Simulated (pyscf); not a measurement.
5 gas-phase steps of one pattern: 1,1-elimination on the singlet surface, C–Ge + Ge–H or C–Si + H–Si or C–Sn + H–Sn broken and C–H formed. Single points on ωB97X-D3(BJ)/def2-SVP structures (PySCF, gas phase). MP2 and CC: frozen core, UHF for open shells. ΔMP2 is the change of the MP2 total energy from the triple- to the quadruple-zeta basis. Electronic energies in kcal/mol, from the reactant's lowest minimum found; ΔE‡ at CCSD(T)/def2-TZVPP + ΔMP2(QZVPP), beside the barrier at B3LYP-D3(BJ)/def2-TZVP on the same structures. Rows were drawn at random from the steps of this pattern with a verified saddle, stable references and no exit in the data more than 5 kcal/mol lower.

```csv
row,step,ΔE‡(B3LYP-D3(BJ)),ΔE‡
1,H₃C–SnH₃ (SMILES [CH3][SnH3]) → CH₄ (SMILES C) + SnH₂ (SMILES [SnH2]) [singlet],53.2,55.7
2,HO–CH₂–GeH₃ (SMILES O[CH2][GeH3]) → GeH₂ (SMILES [GeH2]) [singlet] + H₃C–OH (SMILES CO),54.2,56.9
3,H₃C–GeH₃ (SMILES [CH3][GeH3]) → GeH₂ (SMILES [GeH2]) [singlet] + CH₄ (SMILES C),60.5,?
4,H₃C–SiH₂–CH₃ (SMILES C[SiH2]C) -> CH₄ (SMILES C) + H₃C–SiH: (SMILES C[SiH]) [singlet],73.7,75.7
5,H₃C–SiH₃ (SMILES C[SiH3]) -> SiH₂ (SMILES [SiH2]) [singlet] + CH₄ (SMILES C),71.5,73.6
```

**Question.** Fit ΔE‡ = a + b·ΔE‡(B3LYP-D3(BJ)) to the other rows and predict row 3.

**Answer.** Over the 4 complete rows the means are +63.2 (ΔE‡(B3LYP-D3(BJ))) and 65.5 (ΔE‡); least squares gives b = 0.97 and a = 4.2 kcal/mol, with residuals of 0.1 kcal/mol (root mean square; largest 0.1, row 2). For row 3: 4.2 + 0.97 × (+60.5) = 62.9 kcal/mol. The computed barrier is 63.0 kcal/mol, 0.1 over the line. The line follows the complete rows closely. Each barrier is that of the saddle found. The CCSD(T) − MP2 part came from the unnamed code, without density fitting, on the same reference. The frozen core leaves the outer d or s,p core shells of the metals and heavy elements correlated in the MP2 and CC values, and def2-TZVPP describes them poorly, which can shift differences by a few kcal/mol. Elements up to Kr have no core potential and no relativistic terms here. Elements past Kr carry the def2 core potentials, without spin-orbit coupling.
